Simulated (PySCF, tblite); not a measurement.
# Si3H8: changes of charge

What do calculations give for the changes of charge of Si3H8 (`[SiH3][SiH2][SiH3]`)?

Programs: tblite 0.8.0 and PySCF 2.14.0, with routines of our own; each step states its level. All values are computed. Atoms count from 0.

## 1. The starting structure

11 atoms, charge 0, multiplicity 1; geometry from: start built from the parent or by distance geometry.

## 2. Optimising the geometry with GFN2-xTB

Job settings and geometry (Å):

```
{"job": {"kind": "relax", "xc": "GFN2-xTB", "basis": "xTB"}, "charge": 0, "multiplicity": 1}
Si     1.751200     0.706500    -0.047300
Si     0.159600    -0.879800    -0.227200
Si    -1.852700    -0.031100     0.069900
H      3.047400     0.086700    -0.183300
H      1.536400     1.787400    -0.992400
H      1.534200     1.279900     1.305400
H      0.389300    -1.760600     0.958300
H      0.316500    -1.677500    -1.407700
H     -2.257900     0.831600    -1.053800
H     -1.800500     0.820400     1.280600
H     -2.812600    -1.158000     0.245600
```

On the command line:

```bash
OMP_NUM_THREADS=1 python redox_run.py task.json out
```

One launch serves the whole session: the jobs run in the order shown.

The program printed:

```text
step      E/eV     max force
  0    -251.01266    1.759
  1    -251.08804    0.635
  2    -251.12251    0.408
  3    -251.14088    0.440
  4    -251.18345    0.699
  5    -251.22438    0.738
  6    -251.25303    0.489
  7    -251.26843    0.375
  8    -251.27928    0.271
  9    -251.28637    0.308
 10    -251.29169    0.234
 11    -251.29426    0.113
 12    -251.29575    0.105
 13    -251.29767    0.127
 14    -251.30022    0.151
 15    -251.30274    0.139
 16    -251.30440    0.119
 17    -251.30536    0.094
 18    -251.30618    0.095
 19    -251.30734    0.090
 20    -251.30884    0.132
 21    -251.31027    0.154
 22    -251.31120    0.111
 23    -251.31169    0.047
 24    -251.31197    0.045
 25    -251.31223    0.051
 26    -251.31254    0.073
 27    -251.31299    0.083
 28    -251.31364    0.090
 29    -251.31446    0.087
 30    -251.31511    0.062
 31    -251.31535    0.027
 32    -251.31541    0.025
 33    -251.31546    0.023
 34    -251.31554    0.028
 35    -251.31570    0.043
 36    -251.31593    0.050
 37    -251.31613    0.041
 38    -251.31624    0.027
 39    -251.31632    0.026
 40    -251.31643    0.046
 41    -251.31666    0.068
 42    -251.31702    0.078
 43    -251.31739    0.060
 44    -251.31757    0.026
 45    -251.31763    0.019
 46    -251.31766    0.021
 47    -251.31772    0.026
 48    -251.31780    0.029
 49    -251.31786    0.019
 50    -251.31788    0.005
```

The steps of the relaxation: (not every step is listed)

| step | energy from step 0 (eV) | largest force (eV/Å) |
| --- | --- | --- |
| 0 | 0.0000 | 1.7591 |
| 1 | -0.0754 | 0.6353 |
| 2 | -0.1098 | 0.4075 |
| 3 | -0.1282 | 0.4397 |
| 4 | -0.1708 | 0.6992 |
| 5 | -0.2117 | 0.7384 |
| 6 | -0.2404 | 0.4887 |
| 7 | -0.2558 | 0.3745 |
| 8 | -0.2666 | 0.2711 |
| 11 | -0.2816 | 0.1125 |
| 14 | -0.2876 | 0.1509 |
| 17 | -0.2927 | 0.0938 |
| 20 | -0.2962 | 0.1317 |
| 23 | -0.2990 | 0.0468 |
| 26 | -0.2999 | 0.0726 |
| 29 | -0.3018 | 0.0867 |
| 32 | -0.3028 | 0.0248 |
| 35 | -0.3030 | 0.0429 |
| 38 | -0.3036 | 0.0266 |
| 41 | -0.3040 | 0.0680 |
| 44 | -0.3049 | 0.0264 |
| 45 | -0.3050 | 0.0193 |
| 46 | -0.3050 | 0.0209 |
| 47 | -0.3051 | 0.0258 |
| 48 | -0.3051 | 0.0288 |
| 49 | -0.3052 | 0.0187 |
| 50 | -0.3052 | 0.0054 |

Distances of close pairs at the start and the end, largest changes first:

```
   bond  before (Å)  after (Å)  change (Å)
Si1–Si2       2.204      2.314      +0.110
Si0–Si1       2.254      2.314      +0.060
 Si1–H7       1.433      1.474      +0.041
Si2–H10       1.491      1.465      -0.026
 Si0–H3       1.443      1.465      +0.022
 Si1–H6       1.495      1.474      -0.021
 Si0–H5       1.485      1.466      -0.019
 Si2–H9       1.481      1.466      -0.015
```

The next job starts from the end point, and lists it.

## 3. Vibrational analysis with GFN2-xTB

Job settings and geometry (Å):

```
{"job": {"kind": "ir", "xc": "GFN2-xTB", "basis": "xTB"}, "charge": 0, "multiplicity": 1}
Si     1.859609     0.716302    -0.008986
Si     0.175215    -0.866112    -0.134044
Si    -1.986849    -0.073079     0.095683
H      3.209952     0.174957    -0.179351
H      1.702396     1.753145    -1.033037
H      1.855285     1.407568     1.283734
H      0.419665    -1.914151     0.872910
H      0.289435    -1.602953    -1.405418
H     -2.391553     0.741365    -1.053554
H     -2.118172     0.786174     1.276367
H     -3.004134    -1.117874     0.233768
```

The program printed:

```text
mode    cm-1     km/mol
  1      30.2      0.00
  2      35.0      0.00
  3      98.5      1.96
  4     319.1     49.85
  5     395.0     16.67
  6     404.7     12.06
  7     408.4     11.75
  8     458.0     15.83
  9     473.5     23.86
 10     504.3     17.67
 11     573.9      0.02
 12     622.9    828.06
 13     780.8    622.66
 14     791.7    422.78
 15     813.7     98.71
 16     821.5    158.86
 17     823.4     95.43
 18     832.4    243.96
 19     847.4     53.92
 20    2142.6    286.16
 21    2146.3    122.22
 22    2221.6     23.29
 23    2225.4     44.06
 24    2233.6    709.21
 25    2236.3    761.00
 26    2237.1    108.51
 27    2240.9    315.14
ZPE 165.792  H(298)-E 189.793  G(298)-E 82.628 kJ/mol  S 359.43 J/(mol K)
```

Which atoms move in the most intense modes:

```csv
cm⁻¹,km/mol,atoms
623,828.1,"H6 37 %, H7 36 %, Si1 13 %"
781,622.7,"H5 15 %, H4 15 %, H9 15 %, H8 14 %"
792,422.8,"H10 14 %, H3 14 %, H8 12 %, H5 12 %"
832,244.0,"H3 28 %, H10 27 %, H4 11 %, H9 10 %"
2143,286.2,"H7 57 %, H6 37 %"
2234,709.2,"H5 54 %, H9 40 %"
2236,761.0,"H8 50 %, H4 38 %"
2241,315.1,"H3 43 %, H10 41 %"
```

## 4. Relaxing the molecule at PBE0-D3(BJ)/def2-SVP

Settings changed since step 3:

```diff
@@ -1,2 +1,2 @@
-{"job": {"kind": "ir", "xc": "GFN2-xTB", "basis": "xTB"}, "charge": 0, "multiplicity": 1}
+{"job": {"xc": "PBE0", "basis": "def2-SVP", "d3": "d3bj", "grid": 1, "kind": "geom"}, "charge": 0, "multiplicity": 1}
 Si     1.859609     0.716302    -0.008986
```

The program printed:

```text
step   0  E = -872.62113393  max force = 0.011742
step   1  E = -872.62595819  max force = 0.002020
step   2  E = -872.62613102  max force = 0.001050
step   3  E = -872.62619787  max force = 0.000191
step   4  E = -872.62623034  max force = 0.000256
step   5  E = -872.62624673  max force = 0.000173
step   6  E = -872.62625545  max force = 0.000068
optimisation converged
```

Run time: 13 s. Hardware: 1 thread of AMD EPYC 9R14, shared host.

Relaxation path:

```csv
step,energy from step 0 (eV),largest force component (eV/Å)
0,0.0000,0.6038
1,-0.1313,0.1039
2,-0.1360,0.0540
3,-0.1378,0.0098
4,-0.1387,0.0132
5,-0.1391,0.0089
6,-0.1394,0.0035
```

Distances of close pairs at the start and the end, largest changes first:

```
   bond  before (Å)  after (Å)  change (Å)
Si1–Si2       2.314      2.345      +0.031
 Si0–H3       1.465      1.495      +0.030
Si2–H10       1.465      1.495      +0.030
 Si2–H8       1.466      1.496      +0.030
 Si0–H4       1.466      1.496      +0.030
Si0–Si1       2.314      2.344      +0.030
 Si0–H5       1.466      1.496      +0.030
 Si2–H9       1.466      1.496      +0.030
```

The final coordinates are the input of the step that follows.

```
                         at the end point                value
rotational constants (GHz, main isotopes)  8.867, 2.036, 1.758
                        dipole moment (D)                 0.08
```

## 5. Harmonic vibrations (Si₃H₈): PBE0-D3(BJ)/def2-SVP

Job settings and geometry (Å):

```
{"job": {"xc": "PBE0", "basis": "def2-SVP", "d3": "d3bj", "grid": 2, "kind": "hessian"}, "charge": 0, "multiplicity": 1}
Si     1.803632     0.731490    -0.036046
Si     0.196077    -0.974478    -0.068789
Si    -1.943204    -0.024688     0.073809
H      3.185097     0.185555    -0.206997
H      1.525909     1.701220    -1.140424
H      1.727778     1.460121     1.267932
H      0.419990    -1.903095     1.084605
H      0.315282    -1.759592    -1.338583
H     -2.162201     0.881089    -1.096028
H     -2.049693     0.782414     1.328512
H     -3.008785    -1.073487     0.080860
```

The program printed:

```text
coarse grid: 9832 points
cycle   1  E = -872.5154943755  dE = -3.742e-01  |g| = 1.081e-01  |ddm| = 2.780e+00
cycle   2  E = -872.5184890515  dE = -2.995e-03  |g| = 4.325e-02  |ddm| = 1.871e-01
cycle   3  E = -872.5191138738  dE = -6.248e-04  |g| = 1.828e-02  |ddm| = 8.787e-02
cycle   4  E = -872.5192512885  dE = -1.374e-04  |g| = 1.595e-03  |ddm| = 2.673e-02
cycle   5  E = -872.5192522118  dE = -9.233e-07  |g| = 4.706e-04  |ddm| = 3.399e-03
final grid: 78760 points
cycle   6  E = -872.6262044403  dE = -3.701e-06  |g| = 5.278e-04  |ddm| = 1.327e-02
cycle   7  E = -872.6262045087  dE = -6.836e-08  |g| = 3.142e-04  |ddm| = 1.719e-03
cycle   8  E = -872.6262045464  dE = -3.776e-08  |g| = 3.888e-05  |ddm| = 5.318e-04
cycle   9  E = -872.6262045470  dE = -5.471e-10  |g| = 1.508e-05  |ddm| = 9.148e-05
cycle  10  E = -872.6262045471  dE = -1.160e-10  |g| = 8.191e-07  |ddm| = 2.529e-05
cycle  11  E = -872.6262045471  dE =  1.137e-12  |g| = 3.426e-07  |ddm| = 1.985e-06
converged SCF energy = -872.6262045471

mode    cm-1
  1      86.5
  2      95.5
  3     100.6
  4     308.8
  5     393.9
  6     414.5
  7     429.4
  8     465.9
  9     562.6
 10     588.1
 11     701.6
 12     702.3
 13     858.9
 14     872.0
 15     908.8
 16     931.5
 17     932.9
 18     936.0
 19     939.4
 20    2205.9
 21    2214.7
 22    2217.3
 23    2221.4
 24    2228.8
 25    2231.5
 26    2233.0
 27    2234.2
ZPE 173.555  H(298)-E 195.885  G(298)-E 92.035 kJ/mol  S 348.31 J/(mol K)
```

Run time: 65 s. Hardware: 1 thread of AMD EPYC 9R14, shared host; peak memory 1.4 GiB.

Zero-point energy 173.56 kJ/mol (xTB gave 165.79).

## 6. Single point (Si₃H₈): wB97X-D3(BJ)/ma-def2-TZVP

Geometry: PBE0-D3(BJ)/def2-SVP.

Settings changed since step 5:

```diff
@@ -1,2 +1,2 @@
-{"job": {"xc": "PBE0", "basis": "def2-SVP", "d3": "d3bj", "grid": 2, "kind": "hessian"}, "charge": 0, "multiplicity": 1}
+{"job": {"kind": "sp", "xc": "wB97X", "basis": "ma-def2-TZVP", "d3": "d3bj", "grid": 2}, "charge": 0, "multiplicity": 1}
 Si     1.803632     0.731490    -0.036046
```

The program printed:

```text
coarse grid: 9832 points
cycle   1  E = -873.3727118501  dE = -4.617e-01  |g| = 2.219e-01  |ddm| = 2.236e+00
cycle   2  E = -873.3906885629  dE = -1.798e-02  |g| = 9.008e-02  |ddm| = 2.529e-01
cycle   3  E = -873.3927011724  dE = -2.013e-03  |g| = 2.430e-02  |ddm| = 9.142e-02
cycle   4  E = -873.3929851554  dE = -2.840e-04  |g| = 3.438e-03  |ddm| = 3.766e-02
cycle   5  E = -873.3929928698  dE = -7.714e-06  |g| = 9.389e-04  |ddm| = 6.483e-03
final grid: 78760 points
cycle   6  E = -873.3937152369  dE = -1.026e-05  |g| = 1.584e-03  |ddm| = 7.558e-03
cycle   7  E = -873.3937155698  dE = -3.328e-07  |g| = 4.725e-04  |ddm| = 1.577e-03
cycle   8  E = -873.3937156053  dE = -3.553e-08  |g| = 9.768e-05  |ddm| = 3.793e-04
cycle   9  E = -873.3937156129  dE = -7.620e-09  |g| = 2.200e-05  |ddm| = 2.748e-04
converged SCF energy = -873.3937156129
```

Wall time 3.8 s (1 thread of AMD EPYC 9R14, shared host); peak memory 0.63 GiB.

## 7. Single point (Si3H8+ (doublet)): wB97X-D3(BJ)/ma-def2-TZVP

Geometry: PBE0-D3(BJ)/def2-SVP, that of another charge or spin state.

Settings changed since step 6:

```diff
@@ -1,2 +1,2 @@
-{"job": {"kind": "sp", "xc": "wB97X", "basis": "ma-def2-TZVP", "d3": "d3bj", "grid": 2}, "charge": 0, "multiplicity": 1}
+{"job": {"kind": "sp", "xc": "wB97X", "basis": "ma-def2-TZVP", "d3": "d3bj", "grid": 2}, "charge": 1, "multiplicity": 2}
 Si     1.803632     0.731490    -0.036046
```

The program printed:

```text
final grid: 78760 points
cycle   1  E = -873.0178991284  dE = -2.895e-02  |g| = 9.763e-02  |ddm| = 3.387e-01
cycle   2  E = -873.0225714934  dE = -4.672e-03  |g| = 5.303e-02  |ddm| = 1.385e-01
cycle   3  E = -873.0238682903  dE = -1.297e-03  |g| = 5.941e-03  |ddm| = 4.007e-02
cycle   4  E = -873.0239390144  dE = -7.072e-05  |g| = 2.434e-03  |ddm| = 1.078e-02
cycle   5  E = -873.0239545188  dE = -1.550e-05  |g| = 6.008e-04  |ddm| = 5.851e-03
cycle   6  E = -873.0239555225  dE = -1.004e-06  |g| = 2.370e-04  |ddm| = 1.275e-03
cycle   7  E = -873.0239557250  dE = -2.026e-07  |g| = 1.019e-04  |ddm| = 5.727e-04
cycle   8  E = -873.0239557832  dE = -5.822e-08  |g| = 4.627e-05  |ddm| = 3.162e-04
cycle   9  E = -873.0239557962  dE = -1.300e-08  |g| = 1.964e-05  |ddm| = 1.655e-04
cycle  10  E = -873.0239557985  dE = -2.271e-09  |g| = 7.367e-06  |ddm| = 7.415e-05
converged SCF energy = -873.0239557985
```

Wall time 7.8 s (1 thread of AMD EPYC 9R14, shared host); peak memory 0.7 GiB.

## 8. Geometry optimisation with GFN2-xTB

This step treats Si3H8+ (doublet).

Job settings and geometry (Å):

```
{"job": {"kind": "relax", "xc": "GFN2-xTB", "basis": "xTB"}, "charge": 1, "multiplicity": 2}
Si     1.819900     0.725400    -0.041300
Si     0.185300    -0.965800    -0.091800
Si    -1.925800    -0.032300     0.077000
H      3.182600     0.200200    -0.227600
H      1.522700     1.697400    -1.129100
H      1.716800     1.458400     1.259200
H      0.420400    -1.897300     1.073600
H      0.326700    -1.750600    -1.333600
H     -2.153200     0.874300    -1.097300
H     -2.059100     0.779700     1.333800
H     -3.015700    -1.077500     0.074000
```

The program printed:

```text
step      E/eV     max force
  0    -239.09366    2.199
  1    -239.23697    1.379
  2    -239.32687    0.312
  3    -239.33582    0.249
  4    -239.35517    0.208
  5    -239.35978    0.212
  6    -239.36338    0.180
  7    -239.36536    0.120
  8    -239.36723    0.141
  9    -239.36925    0.139
 10    -239.37155    0.142
 11    -239.37285    0.099
 12    -239.37340    0.064
 13    -239.37393    0.112
 14    -239.37496    0.166
 15    -239.37677    0.205
 16    -239.37904    0.181
 17    -239.38057    0.091
 18    -239.38112    0.043
 19    -239.38127    0.037
 20    -239.38144    0.042
 21    -239.38177    0.053
 22    -239.38224    0.056
 23    -239.38272    0.059
 24    -239.38304    0.042
 25    -239.38322    0.037
 26    -239.38339    0.051
 27    -239.38364    0.068
 28    -239.38408    0.086
 29    -239.38489    0.098
 30    -239.38609    0.091
 31    -239.38731    0.084
 32    -239.38791    0.047
 33    -239.38806    0.029
 34    -239.38816    0.027
 35    -239.38834    0.047
 36    -239.38860    0.061
 37    -239.38889    0.055
 38    -239.38905    0.026
 39    -239.38909    0.014
 40    -239.38911    0.011
 41    -239.38912    0.012
 42    -239.38915    0.011
 43    -239.38916    0.006
```

Along the way: (not every step is listed)

```csv
step,energy from step 0 (eV),largest force (eV/Å)
0,0.0000,2.1991
1,-0.1433,1.3795
2,-0.2332,0.3120
3,-0.2422,0.2487
4,-0.2615,0.2077
5,-0.2661,0.2117
6,-0.2697,0.1797
7,-0.2717,0.1202
8,-0.2736,0.1411
11,-0.2792,0.0986
14,-0.2813,0.1658
17,-0.2869,0.0906
20,-0.2878,0.0419
23,-0.2891,0.0589
26,-0.2897,0.0511
29,-0.2912,0.0976
32,-0.2943,0.0465
35,-0.2947,0.0469
38,-0.2954,0.0262
39,-0.2954,0.0143
40,-0.2954,0.0106
41,-0.2955,0.0121
42,-0.2955,0.0109
43,-0.2955,0.0057
```

Close pairs (by a distance rule), those that changed most:

```csv
bond,before (Å),after (Å),change (Å)
Si1–Si2,2.314,2.453,+0.139
Si0–Si1,2.353,2.451,+0.099
Si2–H10,1.510,1.456,-0.054
Si1–H6,1.510,1.465,-0.046
Si2–H9,1.502,1.460,-0.043
Si2–H8,1.501,1.459,-0.041
Si0–H5,1.496,1.460,-0.037
Si0–H4,1.489,1.460,-0.029
```

The final coordinates are the input of the step that follows.

## 9. Infrared spectrum with GFN2-xTB

Job settings and geometry (Å):

```
{"job": {"kind": "ir", "xc": "GFN2-xTB", "basis": "xTB"}, "charge": 1, "multiplicity": 2}
Si     1.745964     0.829623    -0.032371
Si     0.223306    -1.090914    -0.085707
Si    -1.925593     0.081385     0.075810
H      3.063925     0.234683    -0.205883
H      1.331391     1.683999    -1.140974
H      1.541796     1.442580     1.276359
H      0.449247    -2.038198     1.008494
H      0.345432    -1.904153    -1.297630
H     -1.982144     0.937367    -1.104944
H     -1.862483     0.827386     1.328680
H     -2.910110    -0.991868     0.075090
```

The program printed:

```text
mode    cm-1     km/mol
  1      25.5      0.01
  2      47.8      0.02
  3      88.0      0.94
  4     184.2     83.81
  5     270.6      0.01
  6     287.0     25.12
  7     292.8      0.46
  8     365.8     24.10
  9     375.3      5.17
 10     379.9      7.22
 11     393.6      0.24
 12     413.1      6.56
 13     676.8    877.45
 14     718.3    231.20
 15     722.0    179.33
 16     723.6      1.38
 17     734.5    346.50
 18     740.2    254.96
 19     816.5    109.35
 20    2250.0    131.84
 21    2264.2     52.50
 22    2293.3     10.00
 23    2300.6     54.27
 24    2309.3      1.43
 25    2320.4    552.88
 26    2333.9    135.32
 27    2338.2    222.41
ZPE 159.496  H(298)-E 187.062  G(298)-E 71.383 kJ/mol  S 387.99 J/(mol K)
```

Which atoms move in the most intense modes:

```
cm⁻¹  km/mol                                atoms
 677   877.5   H8 16 %, H9 16 %, H4 16 %, H5 16 %
 718   231.2  H10 16 %, H3 15 %, H9 15 %, H4 13 %
 722   179.3   H9 24 %, H8 23 %, H5 22 %, H4 21 %
 734   346.5   H5 25 %, H4 25 %, H8 24 %, H9 20 %
 740   255.0                    H3 30 %, H10 30 %
2320   552.9   H8 25 %, H9 25 %, H5 22 %, H4 19 %
2334   135.3                    H10 47 %, H3 45 %
2338   222.4                    H3 44 %, H10 42 %
```

## 10. Relaxing the molecule at PBE0-D3(BJ)/def2-SVP

This step treats Si3H8+ (doublet).

Settings changed since step 9:

```diff
@@ -1,2 +1,2 @@
-{"job": {"kind": "ir", "xc": "GFN2-xTB", "basis": "xTB"}, "charge": 1, "multiplicity": 2}
+{"job": {"xc": "PBE0", "basis": "def2-SVP", "d3": "d3bj", "grid": 1, "kind": "geom"}, "charge": 1, "multiplicity": 2}
 Si     1.745964     0.829623    -0.032371
```

The program printed:

```text
step   0  E = -872.27820711  max force = 0.014703
step   1  E = -872.28525467  max force = 0.009582
step   2  E = -872.28735072  max force = 0.003395
step   3  E = -872.28746267  max force = 0.000676
step   4  E = -872.28748021  max force = 0.000251
step   5  E = -872.28748513  max force = 0.000183
optimisation converged
```

It took 17 s on 1 thread of AMD EPYC 9R14, shared host.

Step by step:

```
step  energy from step 0 (eV)  largest force component (eV/Å)
   0                   0.0000                          0.7561
   1                  -0.1918                          0.4927
   2                  -0.2488                          0.1746
   3                  -0.2519                          0.0348
   4                  -0.2523                          0.0129
   5                  -0.2525                          0.0094
```

Distances of close pairs at the start and the end, largest changes first:

| bond | before (Å) | after (Å) | change (Å) |
| --- | --- | --- | --- |
| Si0–H3 | 1.456 | 1.496 | +0.039 |
| Si2–H10 | 1.456 | 1.496 | +0.039 |
| Si2–H9 | 1.460 | 1.483 | +0.023 |
| Si2–H8 | 1.459 | 1.483 | +0.023 |
| Si0–H5 | 1.460 | 1.483 | +0.023 |
| Si0–H4 | 1.460 | 1.483 | +0.023 |
| Si1–H7 | 1.465 | 1.486 | +0.021 |
| Si1–H6 | 1.465 | 1.486 | +0.021 |

The end geometry stands in the next job.

| at the end point | value |
| --- | --- |
| point group (found at 0.08 Å tolerance) | C2 |
| rotational constants (GHz, main isotopes) | 6.059, 2.559, 1.930 |
| ⟨S²⟩ | 0.755 |

## 11. Harmonic vibrations (Si3H8+ (doublet)): PBE0-D3(BJ)/def2-SVP

Job settings and geometry (Å):

```
{"job": {"xc": "PBE0", "basis": "def2-SVP", "d3": "d3bj", "grid": 2, "kind": "hessian"}, "charge": 1, "multiplicity": 2}
Si     1.557390     0.869906    -0.008537
Si     0.259350    -1.212098    -0.118869
Si    -1.770890     0.150962     0.081018
H      2.868621     0.172910    -0.188995
H      1.128330     1.713588    -1.149659
H      1.324848     1.444372     1.338240
H      0.493645    -2.086931     1.059084
H      0.365929    -1.896554    -1.433466
H     -1.839099     0.991018    -1.138683
H     -1.672012     0.889253     1.363034
H     -2.690984    -1.028394     0.095593
```

The program printed:

```text
coarse grid: 9832 points
cycle   1  E = -872.1549350689  dE = -6.447e-02  |g| = 1.772e-01  |ddm| = 1.981e+00
cycle   2  E = -872.1656318083  dE = -1.070e-02  |g| = 1.376e-01  |ddm| = 4.710e-01
cycle   3  E = -872.1807285250  dE = -1.510e-02  |g| = 1.489e-02  |ddm| = 2.172e-01
cycle   4  E = -872.1809276321  dE = -1.991e-04  |g| = 4.365e-03  |ddm| = 2.715e-02
cycle   5  E = -872.1809475596  dE = -1.993e-05  |g| = 9.907e-04  |ddm| = 8.959e-03
cycle   6  E = -872.1809486658  dE = -1.106e-06  |g| = 3.461e-04  |ddm| = 2.421e-03
final grid: 78760 points
cycle   7  E = -872.2874804650  dE = -4.551e-06  |g| = 2.780e-04  |ddm| = 9.113e-03
cycle   8  E = -872.2874805275  dE = -6.247e-08  |g| = 1.638e-04  |ddm| = 9.332e-04
cycle   9  E = -872.2874805517  dE = -2.422e-08  |g| = 4.856e-05  |ddm| = 3.413e-04
cycle  10  E = -872.2874805545  dE = -2.733e-09  |g| = 9.724e-06  |ddm| = 1.050e-04
cycle  11  E = -872.2874805547  dE = -1.744e-10  |g| = 5.262e-06  |ddm| = 2.766e-05
cycle  12  E = -872.2874805547  dE = -4.457e-11  |g| = 1.841e-06  |ddm| = 1.449e-05
converged SCF energy = -872.2874805547

mode    cm-1
  1     -78.7
  2     109.2
  3     109.8
  4     244.3
  5     310.4
  6     317.4
  7     323.2
  8     349.1
  9     491.3
 10     518.6
 11     532.8
 12     563.7
 13     747.1
 14     806.6
 15     873.4
 16     874.6
 17     886.7
 18     902.5
 19     911.7
 20    2205.5
 21    2207.2
 22    2265.3
 23    2289.8
 24    2293.5
 25    2297.4
 26    2314.0
 27    2318.6
ZPE 168.330  H(298)-E 192.795  G(298)-E 85.200 kJ/mol  S 360.87 J/(mol K)
```

It took 2.2 min on 1 thread of AMD EPYC 9R14, shared host; peak memory 1.6 GiB.

Zero-point energy 168.33 kJ/mol (xTB gave 159.50). The log holds an imaginary mode, so this geometry is no minimum and the value is not that of one.

(Continued in part 2 of 2.)
